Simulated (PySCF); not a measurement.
Gas-phase reaction: Al(CH3)F2 + F2 + C3H4 (cyclic) ⇌ Al(CH3)2F + C2HF3

Energies from PySCF, thermal terms from the rigid-rotor harmonic-oscillator model, ideal gas at 1 bar. † marks an energy on the PBE0/def2-TZVP geometry and frequencies; other levels use their own. All species are closed-shell singlets. Al(CH3)F2, Al(CH3)2F: computed as isolated molecules; such fragments, hydroxides, amides, oligomers or adducts are transient or little studied in the gas.

M06-2X/def2-TZVP† gives ΔH°(298 K) = -423 kJ.

**Question.** What do ωB97X-V/def2-TZVP†, PBE/def2-SVP, HF/def2-TZVP† give?

**Answer.** ωB97X-V/def2-TZVP†: -417 kJ; PBE/def2-SVP: -435 kJ; HF/def2-TZVP†: -451 kJ. For scale, ΔH°(298 K) is -423 kJ at this level, -417 kJ at ωB97M-V/def2-TZVP†, and runs from -468 to -384 kJ over the 19 levels computed.
